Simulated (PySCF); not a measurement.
Molecule: `[C-]#[S+]`, CS.

Bonds (- single, = double, # triple, : aromatic): C1#S2 1.535 Å. Formal charges: C1 -1, S2 +1.

Spin–spin couplings on one PBE0-D3(BJ)/def2-SVP geometry, PySCF, gas phase, non-relativistic, equivalent pairs averaged; isotopes ¹³C, ³³S; functional B3LYP.

Problem. How do the couplings (Hz) change with the basis set? Times are CPU seconds on shared hosts with different chips, so compare them loosely. Far from the basis limit: pcJ-0, 6-31G*, cc-pVTZ, def2-TZVP.

Solution. 
| basis set | functions | ¹J(C1,S2) | core-s |
| --- | --- | --- | --- |
| pcJ-0 | 30 | -105.9 | 0.49 |
| 6-31G* | 32 | -31.4 | 0.46 |
| pcJ-1 | 58 | -46.0 | 0.8 |
| cc-pVTZ | 64 | -52.4 | 0.8 |
| def2-TZVP | 68 | -40.5 | 1 |
| pcJ-2 | 105 | -45.7 | 1.6 |
| aug-cc-pVTZ-J | 114 | -43.7 | 1.9 |

The Fermi-contact term samples the wavefunction at the nucleus, which is why sets with added tight s functions (names with J) are made for couplings.

Hardware used for the timed runs behind this: one thread of Arm Neoverse V1 or Intel Xeon Platinum 8488C (where recorded). Some machines were shared with other jobs.
